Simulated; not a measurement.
The same path of BClH2 + H4Si (9 atoms, charge 0, multiplicity 1) was run twice with different band settings. Lost on the way: B1–Cl2, Si5–H9. Made: B1–Si5, Cl2–H9.

Theory: RKS B3LYP-D4/def2-SVP.

Relaxed end points:

```xyz
9
Properties=species:S:1:pos:R:3
B -0.028 0.605 0.097
Cl 0.074 1.823 1.349
H 0.995 0.140 -0.326
H -1.112 0.301 -0.316
Si 0.114 -2.821 1.071
H -0.664 -2.919 -0.196
H 1.569 -2.951 0.780
H -0.313 -3.895 2.011
H -0.142 -1.492 1.701
```

```xyz
9
Properties=species:S:1:pos:R:3
B -0.082 -0.483 -0.121
Cl 0.387 0.597 2.061
H 0.800 0.127 -0.674
H -1.206 -0.057 -0.219
Si 0.195 -2.397 0.462
H -0.303 -3.339 -0.593
H 1.617 -2.756 0.754
H -0.587 -2.698 1.711
H -0.327 -0.202 2.792
```

Common settings: movable images 7; climbing image yes; spring 5.0 eV/Å²; optimiser quadratic models (default); force threshold 0.05 eV/Å; iteration limit 60; end points relaxed.

| run | start path |
| --- | --- |
| 1 | through a guess of the saddle point |
| 2 | straight line |

What does each run give, and how far can it be trusted?

Run 1: converged after 33 iterations, highest image 1.503 eV above the first end. A vibrational analysis at the climbing image gives one clearly imaginary mode, 538i cm⁻¹: a first-order saddle point.
Run 2: converged after 21 iterations, highest image 1.503 eV above the first end. Another band between the same ends (7 images) ends at a top of the same energy, where a vibrational analysis finds 1 clearly imaginary mode.
The orbitals stay closed-shell, which can raise the energy where a bond breaks towards radicals; this wasn't checked here.

Wall times: B3LYP-D4/def2-SVP relaxation (2 runs, 9 atoms), 26 to 47 s each; B3LYP-D4/def2-SVP vibrational analysis, 85 s; B3LYP-D4/def2-SVP path search (2 runs, 9 atoms), 6.2 to 9.3 min each. They ran on one thread of Arm Neoverse V2. Launch command: `dft run input.yaml --threads 1 --pin off --max-ram 2048MiB --backend cpu --events-out ev --progress --plain --runs-dir out`. This isn't a like-for-like benchmark. The hosts were shared, so the times are rough. The program was a development build.
